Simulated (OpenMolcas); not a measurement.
# C2H2F2 (SMILES F/C=C\F): a chain of runs

Wanted: a series of 10 runs (HF/ANO-L-MB, CASSCF(6,4)/ANO-L-VDZP, PC-NEVPT2(6,4)/ANO-L-VDZP, CASPT2[IPEA 0.1](6,4)/ANO-L-VDZP, MRACPF(6,4)/ANO-L-VDZP, MC-PDFT[tOPBE](6,4)/ANO-L-VDZP, MC-PDFT[ftrevPBE](6,4)/ANO-L-VDZP, RASPT2(6,6)/ANO-L-VDZP) of C2H2F2. 

The calculation is run with OpenMolcas 26.06.

1 further run of the same task is left out (it didn't finish).

### Step 1. The system as given

C2H2F2 has 6 atoms, charge 0, and is taken as a singlet. SMILES: `F/C=C\F`. The shape is that of a GFN2-xTB optimisation.

Bond lengths: F1–C2 1.335 Å, C2–C3 1.321 Å, C3–F4 1.335 Å, C2–H5 1.078 Å, C3–H6 1.078 Å. Angles: F1–C2–C3 123.8°, C2–C3–F4 123.8°, F1–C2–H5 113.2°, C3–C2–H5 123.0°, C2–C3–H6 123.0°, F4–C3–H6 113.2°.

### Step 2. The energy at HF/ANO-L-MB (run 1)

Input file mol.xyz:

```xyz
6

F     -0.199190    -0.821790    -1.528300
C      0.374490    -0.151310    -0.527070
C     -0.259750     0.209100     0.574150
F     -1.545990    -0.058330     0.810630
H      1.414280     0.070820    -0.704880
H      0.216170     0.751510     1.375480
```

Input file step1.input:

```
* C2H2F2 Hartree-Fock
>>> EXPORT MOLCAS_PRINT=2

&GATEWAY
 Coord=mol.xyz
 Basis=ANO-L-MB
 Group=NoSym

&SEWARD

&SCF
 PrOrbitals=1 2
```

The run is started by

```bash
export MOLCAS_MEM=1860
pymolcas step1.input > step1.log
```

What it wrote, shortened:

```text
--- Start Module: gateway ---
[...]
--- Stop Module: gateway /rc=_RC_ALL_IS_WELL_ ---
--- Start Module: seward ---
[...]
      Basis functions           22
--- Stop Module: seward /rc=_RC_ALL_IS_WELL_ ---
[...]
--- Start Module: scf ---
[...]
       Convergence after  10 Iterations
[...]
::    Total SCF energy                               -275.4319986866
[...]
      Total spin, S                                     0.0000000000
[...]
      Total electronic charge=   32.000000
      Total            charge=   -0.000000
[...]
      Dipole Moment (debye):
      Origin of the operator (angstrom)=   -0.4708   -0.2374   -0.1936
                   X=  2.0817E+00               Y=  1.0499E+00               Z=  8.5621E-01           Total=  2.4837E+00
      Quadrupole Moment (debye*angstrom):
[...]
--- Stop Module: scf /rc=_RC_ALL_IS_WELL_ ---
[...]
```

It took 3.6 s on 1 thread of AMD EPYC 7R43 (Zen 3), shared host; peak memory 0.36 GiB.

### Step 3. The excited states at CASSCF(6,4)/ANO-L-VDZP (6 states averaged) (run 2)

mol.xyz is that of step 2.

Input file step2.input:

```
&gateway
coord
mol.xyz
basis
ANO-L-MB
group
NoSym
&seward
&rasscf
fileorb
$CurrDir/step1.ScfOrb
alter
2
1 11 14
1 13 15
spin
1
nactel
6 0 0
inactive
13
ras2
4
ciroot
6 6 1
orblisting
Nothing
>>> COPY $Project.RunFile RUNFIL1
>>> COPY $Project.RasOrb INPORB
&gateway
coord
mol.xyz
basis
ANO-L-VDZP
group
NoSym
&seward
>>> COPY $Project.RunFile RUNFIL2
&expbas
&rasscf
fileorb
$Project.ExpOrb
spin
1
nactel
6 0 0
inactive
13
ras2
4
ciroot
6 6 1
orblisting
Nothing
orbappear
Compact
```

The run is started by

```bash
export MOLCAS_MEM=1860
pymolcas step2.input > step2.log
```

What it wrote, shortened:

```text
[...]
      Basis functions           22
[...]
      Number of active orbitals                  4
[...]
      Spin quantum number                      0.0
[...]
      Active orbitals                            4
[...]
      Number of CSFs                            10
[...]
      Number of root(s) required                 6
[...]
      Convergence after172 iterations
[...]
      printout of CI-coefficients larger than  0.05 for root  1
      energy=    -275.446858
      conf/sym  1111     Coeff  Weight
             1  2220  -0.97525 0.95112
             3  2202   0.22095 0.04882
[...]
      Natural orbitals and occupation numbers for root  1
      sym 1:   1.999951   1.999966   1.902352   0.097731
      Natural orbitals and occupation numbers for root  2
      sym 1:   1.959339   1.040538   1.959337   1.040787
      Natural orbitals and occupation numbers for root  3
      sym 1:   1.076016   1.923943   1.923934   1.076106
[...]
::    RASSCF root number  1 Total energy:   -275.44685784
::    RASSCF root number  2 Total energy:   -275.09614326
[...]
      Basis functions           66
[...]
      Convergence after 73 iterations
[...]
      Natural orbitals and occupation numbers for root  3
      sym 1:   1.960360   1.039097   1.960415   1.040127
      Natural orbitals and occupation numbers for root  4
      sym 1:   1.085787   1.914029   1.913935   1.086250
      Natural orbitals and occupation numbers for root  5
      sym 1:   1.999478   1.996370   0.070149   1.934003
      Natural orbitals and occupation numbers for root  6
      sym 1:   1.925785   1.074313   1.074184   1.925718
      ************************************************************************************************************************
      *                                                    Final results                                                     *
[...]
::    RASSCF root number  3 Total energy:   -275.42527626
::    RASSCF root number  4 Total energy:   -275.36440662
::    RASSCF root number  5 Total energy:   -275.24870224
::    RASSCF root number  6 Total energy:   -275.10989735
[...]
      Total electronic charge=   32.000000
      Total            charge=   -0.000000
[...]
      Dipole Moment (debye):
      Origin of the operator (angstrom)=   -0.4708   -0.2374   -0.1936
                   X=  2.2405E+00               Y=  1.9680E-01               Z= -9.4608E-01           Total=  2.4400E+00
      Quadrupole Moment (debye*angstrom):
[...]
```

Wall time 44 s (1 thread of AMD EPYC 7R43 (Zen 3), shared host); peak memory 0.41 GiB.

The roots found:

```csv
excited state,energy (eV)
1,10.553
2,11.217
3,12.873
4,16.022
5,19.799
```

Runs 3 to 4 aren't shown in full; the table further down has their settings and results.

### Step 4. The vertical excitations at CASPT2[IPEA 0.1](6,4)/ANO-L-VDZP (ipea shift 0.1 Eh, pt2 variant RMS, 6 states averaged) (run 5)

mol.xyz is that of step 3.

Input file step5.inp:

```
* C2H2F2 CASPT2
>>> EXPORT MOLCAS_PRINT=2
&gateway
coord=mol.xyz
basis=ANO-L-VDZP
group=NoSym
&seward
&rasscf
fileorb=$CurrDir/step2.RasOrb
spin=1
nactel=6 0 0
inactive=13
ras2=4
ciroot=6 6 1
levshft=0
orblisting=Nothing
orbappear=Compact
&caspt2
rmultistate=all
ipea=0.1
imaginary=0.3
```

The run is started by

```bash
export MOLCAS_MEM=1860
pymolcas step5.inp > step5.log
```

What it wrote, shortened:

```text
--- Start Module: gateway ---
[...]
--- Stop Module: gateway /rc=_RC_ALL_IS_WELL_ ---
[...]
      Basis functions           66
[...]
--- Start Module: rasscf ---
[...]
      Number of active orbitals                  4
[...]
      Spin quantum number                      0.0
[...]
      Active orbitals                            4
[...]
      Number of CSFs                            10
[...]
      Number of root(s) required                 6
[...]
      Convergence after  4 iterations
[...]
      printout of CI-coefficients larger than  0.05 for root  1
      energy=    -275.837490
      conf/sym  1111     Coeff  Weight
             1  2220  -0.96606 0.93327
             2  22ud   0.19808 0.03924
             3  2202   0.16534 0.02734
[...]
      Natural orbitals and occupation numbers for root  1
      sym 1:   1.999751   1.999938   1.933442   0.066869
      Natural orbitals and occupation numbers for root  2
      sym 1:   1.999772   1.999816   1.026702   0.973710
      Natural orbitals and occupation numbers for root  3
      sym 1:   1.960350   1.039110   1.960404   1.040136
      Natural orbitals and occupation numbers for root  4
      sym 1:   1.085799   1.914017   1.913922   1.086262
      Natural orbitals and occupation numbers for root  5
      sym 1:   1.999477   1.996372   0.070146   1.934004
      Natural orbitals and occupation numbers for root  6
      sym 1:   1.925920   1.074176   1.074050   1.925854
      ************************************************************************************************************************
      *                                                    Final results                                                     *
[...]
::    RASSCF root number  1 Total energy:   -275.83748998
::    RASSCF root number  2 Total energy:   -275.44968450
[...]
      Total electronic charge=   32.000000
      Total            charge=   -0.000000
[...]
      Dipole Moment (debye):
      Origin of the operator (angstrom)=   -0.4708   -0.2374   -0.1936
                   X=  2.2460E+00               Y=  1.9366E-01               Z= -9.5600E-01           Total=  2.4487E+00
      Quadrupole Moment (debye*angstrom):
[...]
--- Stop Module: rasscf /rc=_RC_ALL_IS_WELL_ ---
[...]
::    RMS-CASPT2 Root  3     Total energy:   -276.11865760
::    RMS-CASPT2 Root  4     Total energy:   -276.07706232
::    RMS-CASPT2 Root  5     Total energy:   -275.96117649
::    RMS-CASPT2 Root  6     Total energy:   -275.87467030
[...]
```

It took 17 s on 1 thread of AMD EPYC 7R43 (Zen 3), shared host; peak memory 0.41 GiB.

The roots found:

```csv
excited state,energy (eV)
1,8.082
2,9.435
3,10.567
4,13.721
5,16.075
```

Runs 6 to 9 aren't shown in full; the table further down has their settings and results.

(Continued in part 2 of 2.)
